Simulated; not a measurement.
in.yaml

```yaml
crystal:
  periodic: [false, false, false]
  atoms:
    - {symbol: B, position_ang: [0.000000, -0.214847, 1.451814]}
    - {symbol: Al, position_ang: [0.000000, 0.138069, -0.572584]}
    - {symbol: H, position_ang: [0.000000, 0.388513, 2.485824]}
    - {symbol: H, position_ang: [0.000000, -1.780063, -2.730254]}
basis:
  gaussian: {orbitals: aug-cc-pVTZ}
magnetization: {spin_polarized: false}
correlation: {method: ccsdtq, electrons: all}
output: {forces: true}
```

```sh
$ dft run in.yaml --threads 1 --pin off --events-out ev --progress --plain --max-ram 2393MiB
```

Task: What does the program do with this input?

Result: Out of memory. The input was made wrong on purpose (too large for memory), so the run isn't a sound calculation of what was asked.
```
1624 factors; integrals over basis functions are off by at most 2.2e-7 eV
mean field evaluation 1: about -7278.1982 eV, gradient 1.2e1 eV
mean field evaluation 2: about -7278.1994 eV, gradient 1.2e1 eV
mean field evaluation 4: about -7279.4499 eV, gradient 1.9e0 eV
mean field evaluation 8: about -7279.5005 eV, gradient 2.7e-1 eV
mean field evaluation 16: about -7278.1978 eV, gradient 1.2e1 eV
mean field evaluation 32: about -7277.5665 eV, gradient 4.0e-3 eV
mean field evaluation 64: about -7277.5653 eV, gradient 2.9e-1 eV
mean field evaluation 96: about -7271.1936 eV, gradient 1.0e0 eV
mean field evaluation 128: about -7275.8274 eV, gradient 1.9e0 eV
mean field evaluation 160: about -7271.3981 eV, gradient 9.6e0 eV
mean field evaluation 192: about -7277.5665 eV, gradient 4.6e-2 eV
mean field evaluation 224: about -7279.5027 eV, gradient 4.8e-1 eV
mean field -7279.50260813 eV, -267.5167866247 hartree, gradient 1.9e-6 eV, S^2 0.000000; 5 other end points of the search recorded, 0 dependent functions left out; unrestricted orbitals would lower it
mean field evaluation 256: about -7280.8420 eV, gradient 2.3e0 eV
determinant -7279.50260813 eV, -267.5167866247 hartree, with singles and doubles -7287.84340020 eV, -267.8233050798 hartree
determinant -7277.56654836 eV, -267.4456377403 hartree, with singles and doubles -7286.33150234 eV, -267.7677438582 hartree
unrestricted determinant -7281.26078870 eV, -267.5813985690 hartree, S^2 1.4243
reference -7279.50260813 eV, -267.5167866247 hartree; 10, 10 occupied and 132, 132 virtual orbitals, 1624 factors
Error: the run needs more than the 2.33 GiB of memory given, because the steps of its equations don't fit beside its arrays
refused for memory
```

Timing: the CCSDTQ/aug-cc-pVTZ run behind this (4 atoms in its input) lasted 20 s of wall time on one thread of Arm Neoverse V2. The host was shared, and the program was a development build.
